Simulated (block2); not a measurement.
# NOF (nitrosyl fluoride): DMRG/STO-3G, part 2 of 2

block2 0.5.4. The steps go on from the part before.

### Step 3. The doublet cation: the energy at DMRG/STO-3G

Contents of block2_dmrg.py:

```python
import numpy as np
from pyscf import cc, dft, gto, mcscf, mp, scf
from pyblock2._pyscf.ao2mo import integrals as itg
from pyblock2.driver.core import DMRGDriver, SymmetryTypes

geom = """
O      1.64094368     0.45914676     0.95382036
N      0.28143691    -0.91186844     0.05652171
F     -1.92239949     0.45274058    -1.01034207
"""
mol = gto.M(
    atom=geom,
    basis="sto-3g",
    unit="bohr",
    charge=1,
    spin=1,
    verbose=3,
)
print("nao = %d" % (mol.nao))
mf = scf.ROHF(mol)
mf.conv_tol = 1e-10
mf.max_cycle = 200
mf.kernel()
if not mf.converged:
    mf = mf.newton().run(mf.mo_coeff, mf.mo_occ)
print("reference energy = %.10f" % (mf.e_tot))
ref = scf.UHF(mol).run(mf.make_rdm1(), conv_tol=1e-10)
pt = mp.MP2(ref, frozen=3).run()
mycc = cc.CCSD(ref, frozen=3)
mycc.max_cycle = 150
mycc.kernel()
print("E(MP2) = %.10f" % (pt.e_tot))
if mycc.converged:
    print(f"E(CCSD) = {mycc.e_tot:.10f}")
    print("E(CCSD(T)) = %.10f" % (mycc.e_tot + mycc.ccsd_t()))
ks = dft.UKS(mol, xc="camb3lyp").set(conv_tol=1e-9, verbose=3).run(mf.make_rdm1())
if ks.converged:
    print("E(CAM-B3LYP) = %.8f" % (ks.e_tot))
ks = dft.UKS(mol, xc="m062x").set(conv_tol=1e-9, verbose=3).run(mf.make_rdm1())
if ks.converged:
    print(f"E(M06-2X) = {ks.e_tot:.8f}")
ks = dft.UKS(mol, xc="pbe").set(conv_tol=1e-9, verbose=3).run(mf.make_rdm1())
if ks.converged:
    print("E(PBE) = %.8f" % (ks.e_tot))
ks = dft.UKS(mol, xc="hse06").set(conv_tol=1e-9, verbose=3).run(mf.make_rdm1())
if ks.converged:
    print(f"E(HSE06) = {ks.e_tot:.8f}")
occ_no, mo = mcscf.addons.make_natural_orbitals(mp.MP2(mf.to_uhf(), frozen=3).run())
mf.mo_coeff = mo
ncas, n_elec, spin, ecore, h1e, g2e, orb_sym = itg.get_rhf_integrals(mf, ncore=3, ncas=12, pg_symm=False, g2e_symm=1)
drv = DMRGDriver(scratch="./tmp", symm_type=SymmetryTypes.SU2, stack_mem=1500 << 20, n_threads=1)
idx = drv.orbital_reordering(h1e, g2e, method="fiedler")
print("orbital order:", idx.tolist())
h1e = h1e[np.ix_(idx, idx)]
g2e = g2e[np.ix_(idx, idx, idx, idx)]
orb_sym = np.array(orb_sym)[idx]
drv.initialize_system(n_sites=ncas, n_elec=n_elec, spin=spin, orb_sym=orb_sym)
mpo = drv.get_qc_mpo(h1e=h1e, g2e=g2e, ecore=ecore, iprint=1)
occs = np.array([1.8] * 8 + [1.0] * 1 + [0.2] * 3)[idx]
mps = drv.get_random_mps(tag="GS", bond_dim=25, nroots=1, occs=occs)
bond_dims = [25] * 4 + [50] * 3 + [75] * 3 + [100] * 3
noises = [0.001] * 4 + [0.0001] * 3 + [0.0001] * 3 + [1e-05] * 3 + [0]
thrds = [1e-08] * 13
e = drv.dmrg(mpo, mps, n_sweeps=19, tol=1e-07, bond_dims=bond_dims, noises=noises, thrds=thrds, iprint=2)
ms, dws, es = drv.get_dmrg_results()
print("discarded weight = %.3e" % (dws[-1]))
print("total energy = %.10f" % (e))
ci = mcscf.CASCI(mf, 12, (9, 8))
ci.fix_spin_(ss=0.75)
ci.fcisolver.conv_tol = 1e-10
ci.fcisolver.max_cycle = 200
ci.kernel()
print("FCI energy = %.10f" % (ci.e_tot))
```

Started as:

```console
$ python block2_dmrg.py
```

What it wrote:

```text
nao = 15
converged SCF energy = -225.151335018486
reference energy = -225.1513350185
converged SCF energy = -225.177486083529  <S^2> = 1.0316977  2S+1 = 2.2642418
E(UMP2) = -225.313059705103  E_corr = -0.135573621574371
E(SCS-UMP2) = -225.3067094173  E_corr = -0.129223333770706
E(UCCSD) = -225.3579430791331  E_corr = -0.1804569956041829
E(MP2) = -225.3130597051
E(CCSD) = -225.3579430791
UCCSD(T) correction = -0.00578923657585284
E(CCSD(T)) = -225.3637323157
converged SCF energy = -226.021705740269  <S^2> = 0.77387146  2S+1 = 2.0237307
E(CAM-B3LYP) = -226.02170574
converged SCF energy = -226.111317418542  <S^2> = 0.77501313  2S+1 = 2.0248586
E(M06-2X) = -226.11131742
converged SCF energy = -225.925007427075  <S^2> = 0.75448729  2S+1 = 2.0044823
E(PBE) = -225.92500743
converged SCF energy = -225.945373112289  <S^2> = 0.77123282  2S+1 = 2.0211213
E(HSE06) = -225.94537311
E(UMP2) = -225.325453764359  E_corr = -0.174118745872617
E(SCS-UMP2) = -225.322987974481  E_corr = -0.171652955994391
orbital order: [7, 9, 11, 5, 4, 6, 8, 10, 2, 1, 3, 0]
integral symmetrize error =  0.0
integral cutoff error =  0.0
mpo terms =      12250

Build MPO | Nsites =    12 | Nterms =      12250 | Algorithm = FastBIP | Cutoff = 1.00e-20
 Site =     0 /    12 .. Mmpo =    14 DW = 0.00e+00 NNZ =       14 SPT = 0.0000 Tmvc = 0.001 T = 0.003
 Site =     1 /    12 .. Mmpo =    46 DW = 0.00e+00 NNZ =      215 SPT = 0.6661 Tmvc = 0.001 T = 0.003
 Site =     2 /    12 .. Mmpo =    68 DW = 0.00e+00 NNZ =      428 SPT = 0.8632 Tmvc = 0.001 T = 0.004
 Site =     3 /    12 .. Mmpo =    98 DW = 0.00e+00 NNZ =      726 SPT = 0.8911 Tmvc = 0.001 T = 0.004
 Site =     4 /    12 .. Mmpo =   136 DW = 0.00e+00 NNZ =     1048 SPT = 0.9214 Tmvc = 0.001 T = 0.005
 Site =     5 /    12 .. Mmpo =   182 DW = 0.00e+00 NNZ =     1363 SPT = 0.9449 Tmvc = 0.001 T = 0.005
 Site =     6 /    12 .. Mmpo =   136 DW = 0.00e+00 NNZ =     5511 SPT = 0.7774 Tmvc = 0.001 T = 0.008
 Site =     7 /    12 .. Mmpo =    98 DW = 0.00e+00 NNZ =     1046 SPT = 0.9215 Tmvc = 0.000 T = 0.003
 Site =     8 /    12 .. Mmpo =    68 DW = 0.00e+00 NNZ =      725 SPT = 0.8912 Tmvc = 0.000 T = 0.002
 Site =     9 /    12 .. Mmpo =    46 DW = 0.00e+00 NNZ =      427 SPT = 0.8635 Tmvc = 0.000 T = 0.001
 Site =    10 /    12 .. Mmpo =    14 DW = 0.00e+00 NNZ =      214 SPT = 0.6677 Tmvc = 0.000 T = 0.001
 Site =    11 /    12 .. Mmpo =     1 DW = 0.00e+00 NNZ =       14 SPT = 0.0000 Tmvc = 0.000 T = 0.000
Ttotal =      0.039 Tmvc-total = 0.008 MPO bond dimension =   182 MaxDW = 0.00e+00
NNZ =        11731 SIZE =        97060 SPT = 0.8791

Rank =     0 Ttotal =      0.040 MPO method = FastBipartite bond dimension =     182 NNZ =        11731 SIZE =        97060 SPT = 0.8791
Environment initialization | Nsites =    12 | Center =     0
 INIT-R <-- Site =    9 ..  Bmem =   200 B Rmem =   112 B T = 0.00
 INIT-R <-- Site =    8 ..  Bmem = 3.21 KB Rmem =   792 B T = 0.00
 INIT-R <-- Site =    7 ..  Bmem = 11.0 KB Rmem = 2.13 KB T = 0.00
 INIT-R <-- Site =    6 ..  Bmem = 28.7 KB Rmem = 6.39 KB T = 0.00
 INIT-R <-- Site =    5 ..  Bmem = 86.3 KB Rmem = 41.5 KB T = 0.00
 INIT-R <-- Site =    4 ..  Bmem =  580 KB Rmem =  164 KB T = 0.02
 INIT-R <-- Site =    3 ..  Bmem = 1.13 MB Rmem =  167 KB T = 0.01
 INIT-R <-- Site =    2 ..  Bmem = 1.11 MB Rmem =  125 KB T = 0.01
 INIT-R <-- Site =    1 ..  Bmem =  888 KB Rmem = 80.2 KB T = 0.01
 INIT-R <-- Site =    0 ..  Bmem =  610 KB Rmem = 54.1 KB T = 0.00
Time init sweep =        0.063 | MaxBmem = 1.13 MB | MaxRmem =  167 KB
 | Tread = 0.000 | Twrite = 0.002 | Tfpread = 0.000 | Tfpwrite = 0.001 | data = 640 KB | cpsd = 504 KB | Tasync = 0.000

[... 2 lines left out ...]
 --> Site =    1-   2 .. Mmps =   15 Ndav =  13 E =   -225.0774910752 Error = 0.00e+00 FLOPS = 9.96e+08 Tdav = 0.00 T = 0.01
[... 5 lines left out ...]
 --> Site =    7-   8 .. Mmps =   25 Ndav =  13 E =   -225.3307923064 Error = 4.85e-07 FLOPS = 1.08e+09 Tdav = 0.00 T = 0.02
[... 14 lines left out ...]
 <-- Site =    8-   9 .. Mmps =   21 Ndav =   4 E =   -225.3337556854 Error = 0.00e+00 FLOPS = 9.26e+08 Tdav = 0.00 T = 0.01
[... 5 lines left out ...]
 <-- Site =    2-   3 .. Mmps =   25 Ndav =   7 E =   -225.3582492613 Error = 3.41e-04 FLOPS = 1.45e+09 Tdav = 0.00 T = 0.02
[... 14 lines left out ...]
 --> Site =    3-   4 .. Mmps =   25 Ndav =   9 E =   -225.3591002765 Error = 4.58e-04 FLOPS = 2.09e+09 Tdav = 0.01 T = 0.04
[... 5 lines left out ...]
 --> Site =    9-  10 .. Mmps =   25 Ndav =   2 E =   -225.3603453339 Error = 5.75e-08 FLOPS = 4.10e+08 Tdav = 0.00 T = 0.01
[... 14 lines left out ...]
 <-- Site =    6-   7 .. Mmps =   25 Ndav =  11 E =   -225.3608737126 Error = 2.30e-04 FLOPS = 2.07e+09 Tdav = 0.01 T = 0.08
[... 5 lines left out ...]
 <-- Site =    0-   1 .. Mmps =   25 Ndav =   2 E =   -225.3610220109 Error = 5.53e-20 FLOPS = 1.41e+08 Tdav = 0.00 T = 0.01
[... 14 lines left out ...]
 --> Site =    5-   6 .. Mmps =   50 Ndav =  12 E =   -225.3658583177 Error = 7.46e-05 FLOPS = 2.68e+09 Tdav = 0.05 T = 0.12
[... 14 lines left out ...]
 <-- Site =   10-  11 .. Mmps =    3 Ndav =   1 E =   -225.3666528209 Error = 0.00e+00 FLOPS = 3.03e+08 Tdav = 0.00 T = 0.00
[... 5 lines left out ...]
 <-- Site =    4-   5 .. Mmps =   50 Ndav =  11 E =   -225.3672305662 Error = 8.42e-05 FLOPS = 3.08e+09 Tdav = 0.06 T = 0.12
[... 14 lines left out ...]
 --> Site =    1-   2 .. Mmps =   15 Ndav =   1 E =   -225.3675200859 Error = 0.00e+00 FLOPS = 9.48e+08 Tdav = 0.00 T = 0.02
[... 5 lines left out ...]
 --> Site =    7-   8 .. Mmps =   50 Ndav =   6 E =   -225.3676116496 Error = 4.94e-07 FLOPS = 2.61e+09 Tdav = 0.01 T = 0.05
[... 14 lines left out ...]
 <-- Site =    8-   9 .. Mmps =   31 Ndav =   1 E =   -225.3676105627 Error = 0.00e+00 FLOPS = 1.45e+09 Tdav = 0.00 T = 0.02
[... 5 lines left out ...]
 <-- Site =    2-   3 .. Mmps =   75 Ndav =   4 E =   -225.3685217126 Error = 9.96e-07 FLOPS = 2.42e+09 Tdav = 0.01 T = 0.05
[... 14 lines left out ...]
 --> Site =    3-   4 .. Mmps =   75 Ndav =   6 E =   -225.3686079186 Error = 3.62e-05 FLOPS = 3.51e+09 Tdav = 0.05 T = 0.11
[... 5 lines left out ...]
 --> Site =    9-  10 .. Mmps =   75 Ndav =   1 E =   -225.3686156648 Error = 1.68e-16 FLOPS = 1.01e+09 Tdav = 0.00 T = 0.02
[... 14 lines left out ...]
 <-- Site =    6-   7 .. Mmps =   75 Ndav =   6 E =   -225.3686312744 Error = 4.17e-06 FLOPS = 3.48e+09 Tdav = 0.07 T = 0.26
[... 5 lines left out ...]
 <-- Site =    0-   1 .. Mmps =   54 Ndav =   1 E =   -225.3686373728 Error = 2.91e-20 FLOPS = 3.60e+08 Tdav = 0.00 T = 0.02
[... 14 lines left out ...]
 --> Site =    5-   6 .. Mmps =  100 Ndav =   9 E =   -225.3689963156 Error = 1.45e-05 FLOPS = 3.50e+09 Tdav = 0.27 T = 0.52
[... 14 lines left out ...]
 <-- Site =   10-  11 .. Mmps =    3 Ndav =   1 E =   -225.3689683570 Error = 0.00e+00 FLOPS = 5.00e+08 Tdav = 0.00 T = 0.00
[... 5 lines left out ...]
 <-- Site =    4-   5 .. Mmps =  100 Ndav =   6 E =   -225.3690441930 Error = 2.06e-05 FLOPS = 3.83e+09 Tdav = 0.19 T = 0.36
[... 14 lines left out ...]
 --> Site =    1-   2 .. Mmps =   15 Ndav =   1 E =   -225.3689820183 Error = 0.00e+00 FLOPS = 1.49e+09 Tdav = 0.00 T = 0.03
[... 5 lines left out ...]
 --> Site =    7-   8 .. Mmps =  100 Ndav =   3 E =   -225.3689840583 Error = 5.63e-09 FLOPS = 2.82e+09 Tdav = 0.02 T = 0.10
[... 14 lines left out ...]
 <-- Site =    8-   9 .. Mmps =   33 Ndav =   1 E =   -225.3689840487 Error = 3.76e-27 FLOPS = 1.81e+09 Tdav = 0.00 T = 0.04
[... 5 lines left out ...]
 <-- Site =    2-   3 .. Mmps =  100 Ndav =   3 E =   -225.3689852533 Error = 6.99e-19 FLOPS = 2.37e+09 Tdav = 0.01 T = 0.06
[... 14 lines left out ...]
 --> Site =    3-   4 .. Mmps =  100 Ndav =   5 E =   -225.3690108580 Error = 7.79e-06 FLOPS = 3.50e+09 Tdav = 0.06 T = 0.13
[... 5 lines left out ...]
 --> Site =    9-  10 .. Mmps =   52 Ndav =   1 E =   -225.3689852309 Error = 1.32e-20 FLOPS = 1.13e+09 Tdav = 0.00 T = 0.03
[... 14 lines left out ...]
 <-- Site =    6-   7 .. Mmps =  100 Ndav =   4 E =   -225.3689871160 Error = 4.34e-07 FLOPS = 3.45e+09 Tdav = 0.08 T = 0.36
 <-- Site =    5-   6 .. Mmps =  100 Ndav =   7 E =   -225.3690357352 Error = 1.56e-05 FLOPS = 3.79e+09 Tdav = 0.28 T = 0.58
 <-- Site =    4-   5 .. Mmps =  100 Ndav =   6 E =   -225.3690528381 Error = 2.05e-05 FLOPS = 3.73e+09 Tdav = 0.20 T = 0.35
 <-- Site =    3-   4 .. Mmps =  100 Ndav =   5 E =   -225.3690117880 Error = 7.87e-06 FLOPS = 3.44e+09 Tdav = 0.06 T = 0.16
 <-- Site =    2-   3 .. Mmps =  100 Ndav =   3 E =   -225.3689860882 Error = 7.66e-19 FLOPS = 2.42e+09 Tdav = 0.01 T = 0.06
 <-- Site =    1-   2 .. Mmps =   64 Ndav =   1 E =   -225.3689860882 Error = 5.42e-20 FLOPS = 1.47e+09 Tdav = 0.00 T = 0.04
 <-- Site =    0-   1 .. Mmps =   43 Ndav =   1 E =   -225.3689860882 Error = 1.12e-20 FLOPS = 4.44e+08 Tdav = 0.00 T = 0.02
[... 8 lines left out ...]
Sweep =   16 | Direction =  forward | Bond dimension =  100 | Noise =  0.00e+00 | Dav threshold =  1.00e-08
 --> Site =    0-   1 .. Mmps =    4 Ndav =   1 E =   -225.3689860882 Error = 0.00e+00 FLOPS = 3.55e+08 Tdav = 0.00 T = 0.00
 --> Site =    1-   2 .. Mmps =   15 Ndav =   1 E =   -225.3689860882 Error = 0.00e+00 FLOPS = 1.58e+09 Tdav = 0.00 T = 0.03
 --> Site =    2-   3 .. Mmps =   56 Ndav =   1 E =   -225.3689860882 Error = 0.00e+00 FLOPS = 2.35e+09 Tdav = 0.00 T = 0.05
 --> Site =    3-   4 .. Mmps =  100 Ndav =   5 E =   -225.3690117876 Error = 7.87e-06 FLOPS = 3.23e+09 Tdav = 0.07 T = 0.14
 --> Site =    4-   5 .. Mmps =  100 Ndav =   6 E =   -225.3690542232 Error = 2.05e-05 FLOPS = 3.77e+09 Tdav = 0.20 T = 0.32
 --> Site =    5-   6 .. Mmps =  100 Ndav =   6 E =   -225.3690369308 Error = 1.56e-05 FLOPS = 3.76e+09 Tdav = 0.24 T = 0.58
 --> Site =    6-   7 .. Mmps =  100 Ndav =   5 E =   -225.3689884263 Error = 4.38e-07 FLOPS = 3.57e+09 Tdav = 0.10 T = 0.41
 --> Site =    7-   8 .. Mmps =  100 Ndav =   3 E =   -225.3689865476 Error = 1.44e-17 FLOPS = 3.05e+09 Tdav = 0.02 T = 0.09
 --> Site =    8-   9 .. Mmps =   86 Ndav =   1 E =   -225.3689865476 Error = 6.72e-20 FLOPS = 2.12e+09 Tdav = 0.00 T = 0.05
 --> Site =    9-  10 .. Mmps =   61 Ndav =   1 E =   -225.3689865476 Error = 1.57e-20 FLOPS = 1.08e+09 Tdav = 0.00 T = 0.03
 --> Site =   10-  11 .. Mmps =   30 Ndav =   1 E =   -225.3689865476 Error = 3.34e-22 FLOPS = 3.29e+08 Tdav = 0.00 T = 0.01
Time elapsed =     18.548 | E =    -225.3690542232 | DE = -1.39e-06 | DW = 2.04765e-05
Time sweep =        1.713 | 2.13 GFLOP/SWP
 | Dmem = 1.92 MB (8%) | Imem = 93.6 KB (97%) | Hmem = 42.6 MB | Wmem = 83.9 KB | Pmem = 0 B
 | Tread = 0.021 | Twrite = 0.013 | Tfpread = 0.019 | Tfpwrite = 0.011 | Tmporead = 0.000
 | data = 7.29 MB | cpsd = 5.63 MB | Tasync = 0.000
 | Trot = 0.059 | Tctr = 0.001 | Tint = 0.000 | Tmid = 0.000 | Tdctr = 0.012 | Tdiag = 0.008 | Tinfo = 0.031
 | Teff = 0.941 | Tprt = 0.000 | Teig = 0.629 | Tblk = 1.597 | Tmve = 0.114 | Tdm = 0.001 | Tsplt = 0.011 | Tsvd = 0.000 | Torth = 0.000

Sweep =   17 | Direction = backward | Bond dimension =  100 | Noise =  0.00e+00 | Dav threshold =  1.00e-08
 <-- Site =   10-  11 .. Mmps =    3 Ndav =   1 E =   -225.3689865476 Error = 0.00e+00 FLOPS = 3.39e+08 Tdav = 0.00 T = 0.00
 <-- Site =    9-  10 .. Mmps =   10 Ndav =   1 E =   -225.3689865476 Error = 0.00e+00 FLOPS = 1.07e+09 Tdav = 0.00 T = 0.02
 <-- Site =    8-   9 .. Mmps =   33 Ndav =   1 E =   -225.3689865476 Error = 0.00e+00 FLOPS = 2.13e+09 Tdav = 0.00 T = 0.04
 <-- Site =    7-   8 .. Mmps =   88 Ndav =   1 E =   -225.3689865476 Error = 1.77e-24 FLOPS = 3.03e+09 Tdav = 0.01 T = 0.06
 <-- Site =    6-   7 .. Mmps =  100 Ndav =   4 E =   -225.3689884287 Error = 4.33e-07 FLOPS = 3.70e+09 Tdav = 0.08 T = 0.35
 <-- Site =    5-   6 .. Mmps =  100 Ndav =   7 E =   -225.3690369313 Error = 1.56e-05 FLOPS = 3.86e+09 Tdav = 0.27 T = 0.57
 <-- Site =    4-   5 .. Mmps =  100 Ndav =   6 E =   -225.3690543280 Error = 2.05e-05 FLOPS = 3.87e+09 Tdav = 0.19 T = 0.33
 <-- Site =    3-   4 .. Mmps =  100 Ndav =   5 E =   -225.3690120064 Error = 7.87e-06 FLOPS = 3.51e+09 Tdav = 0.06 T = 0.15
 <-- Site =    2-   3 .. Mmps =  100 Ndav =   3 E =   -225.3689863074 Error = 6.23e-19 FLOPS = 2.57e+09 Tdav = 0.01 T = 0.06
 <-- Site =    1-   2 .. Mmps =   64 Ndav =   1 E =   -225.3689863074 Error = 6.08e-20 FLOPS = 1.51e+09 Tdav = 0.00 T = 0.04
 <-- Site =    0-   1 .. Mmps =   43 Ndav =   1 E =   -225.3689863074 Error = 1.36e-20 FLOPS = 4.89e+08 Tdav = 0.00 T = 0.02
Time elapsed =     20.189 | E =    -225.3690543280 | DE = -1.05e-07 | DW = 2.05014e-05
Time sweep =        1.641 | 2.18 GFLOP/SWP
 | Dmem = 1.92 MB (8%) | Imem = 93.6 KB (97%) | Hmem = 42.6 MB | Wmem = 83.9 KB | Pmem = 0 B
 | Tread = 0.009 | Twrite = 0.012 | Tfpread = 0.009 | Tfpwrite = 0.010 | Tmporead = 0.000
 | data = 7.27 MB | cpsd = 5.51 MB | Tasync = 0.000
 | Trot = 0.064 | Tctr = 0.000 | Tint = 0.000 | Tmid = 0.000 | Tdctr = 0.001 | Tdiag = 0.008 | Tinfo = 0.011
 | Teff = 0.901 | Tprt = 0.000 | Teig = 0.623 | Tblk = 1.551 | Tmve = 0.089 | Tdm = 0.001 | Tsplt = 0.011 | Tsvd = 0.000 | Torth = 0.000

Sweep =   18 | Direction =  forward | Bond dimension =  100 | Noise =  0.00e+00 | Dav threshold =  1.00e-08
 --> Site =    0-   1 .. Mmps =    4 Ndav =   1 E =   -225.3689863074 Error = 0.00e+00 FLOPS = 5.33e+08 Tdav = 0.00 T = 0.00
 --> Site =    1-   2 .. Mmps =   15 Ndav =   1 E =   -225.3689863074 Error = 0.00e+00 FLOPS = 1.62e+09 Tdav = 0.00 T = 0.03
 --> Site =    2-   3 .. Mmps =   56 Ndav =   1 E =   -225.3689863074 Error = 0.00e+00 FLOPS = 2.44e+09 Tdav = 0.00 T = 0.04
 --> Site =    3-   4 .. Mmps =  100 Ndav =   5 E =   -225.3690120058 Error = 7.87e-06 FLOPS = 3.65e+09 Tdav = 0.06 T = 0.13
 --> Site =    4-   5 .. Mmps =  100 Ndav =   6 E =   -225.3690543599 Error = 2.05e-05 FLOPS = 3.84e+09 Tdav = 0.19 T = 0.32
 --> Site =    5-   6 .. Mmps =  100 Ndav =   6 E =   -225.3690369641 Error = 1.56e-05 FLOPS = 3.86e+09 Tdav = 0.23 T = 0.57
 --> Site =    6-   7 .. Mmps =  100 Ndav =   5 E =   -225.3689884613 Error = 4.38e-07 FLOPS = 3.65e+09 Tdav = 0.10 T = 0.40
 --> Site =    7-   8 .. Mmps =  100 Ndav =   3 E =   -225.3689865820 Error = 1.28e-17 FLOPS = 3.13e+09 Tdav = 0.02 T = 0.09
 --> Site =    8-   9 .. Mmps =   82 Ndav =   1 E =   -225.3689865820 Error = 9.31e-20 FLOPS = 2.20e+09 Tdav = 0.00 T = 0.05
 --> Site =    9-  10 .. Mmps =   54 Ndav =   1 E =   -225.3689865820 Error = 1.14e-20 FLOPS = 1.10e+09 Tdav = 0.00 T = 0.03
 --> Site =   10-  11 .. Mmps =   23 Ndav =   1 E =   -225.3689865820 Error = 6.09e-21 FLOPS = 3.21e+08 Tdav = 0.00 T = 0.01
Time elapsed =     21.858 | E =    -225.3690543599 | DE = -3.19e-08 | DW = 2.05028e-05
Time sweep =        1.669 | 2.13 GFLOP/SWP
 | Dmem = 1.92 MB (8%) | Imem = 93.6 KB (97%) | Hmem = 42.6 MB | Wmem = 83.9 KB | Pmem = 0 B
 | Tread = 0.019 | Twrite = 0.011 | Tfpread = 0.018 | Tfpwrite = 0.010 | Tmporead = 0.000
 | data = 7.21 MB | cpsd = 5.48 MB | Tasync = 0.000
 | Trot = 0.057 | Tctr = 0.001 | Tint = 0.000 | Tmid = 0.000 | Tdctr = 0.011 | Tdiag = 0.008 | Tinfo = 0.031
 | Teff = 0.926 | Tprt = 0.000 | Teig = 0.608 | Tblk = 1.559 | Tmve = 0.109 | Tdm = 0.000 | Tsplt = 0.010 | Tsvd = 0.000 | Torth = 0.000

discarded weight = 2.050e-05
total energy = -225.3690543599
CASCI E = -225.369199170228  E(CI) = -84.9336521879938  S^2 = 0.7500000
FCI energy = -225.3691991702
```

Wall time 39 s (1 thread of Arm Neoverse V1, shared host); peak memory 0.29 GiB.

### Step 4. What came out

The summary covers parts 1 to 2.

Level: DMRG/STO-3G, 3 core orbitals frozen.

| quantity | value |
| --- | --- |
| run 1, DMRG/STO-3G: total energy | -225.68202 Eh |
| run 1, DMRG/STO-3G: dipole moment (of the density that the program reports) | 0.40 D |
| run 1, DMRG/STO-3G: T1 diagnostic of the CCSD step | 0.021 |
| doublet cation: total energy | -225.36905 Eh |
| vertical ionisation energy (to the doublet cation) | 8.516 eV |

**Reading.** The vertical ionisation energy comes to 8.52 eV (822 kJ/mol). In a minimal basis such a difference can be off by several eV, whatever the method. The T1 diagnostic (run 1, DMRG/STO-3G) of 0.021 is above the customary mark for such species, so a single reference may not serve.
